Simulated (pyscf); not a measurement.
Elementary routes open to HO–SiH₂–OH (SMILES O[SiH2]O) + NH₂• (SMILES [NH2]) in the gas phase (doublet surface):
A. HO–SiH•–OH (SMILES O[SiH]O) + NH₃ (SMILES N) (H–Si broken; H–N formed)
B. H₂N–SiH(OH)–OH (SMILES N[SiH](O)O) + H• (SMILES [H]) (H–Si broken; N–Si formed)

Structures and frequencies: ωB97X-D3(BJ)/def2-SVP in PySCF.

### Question
Rank the routes by free-energy barrier at 298 K, lowest first, for ωB97M-D3(BJ)/def2-TZVP energies (ideal gas, 1 atm, RRHO with modes under 100 cm⁻¹ raised to 100, one conformer, R ln 2 for chiral ones without a mode under 150 cm⁻¹).

### Answer
B (9.9 kcal/mol), A (15.2 kcal/mol)

Route B is the fastest of these, ahead of the next by 5.3 kcal/mol. The most stable products are those of B (ΔG = -16.7 kcal/mol), so kinetics and thermodynamics agree. At 1200 K A takes the lead. B: On the reactant side the descent ends in a complex, 7.6 kcal/mol under the separated species and 5.0 kcal/mol under the saddle at ωB97X-D3(BJ)/def2-TZVP. Only these routes are compared; each barrier is that of the saddle found, and lower ones may exist.
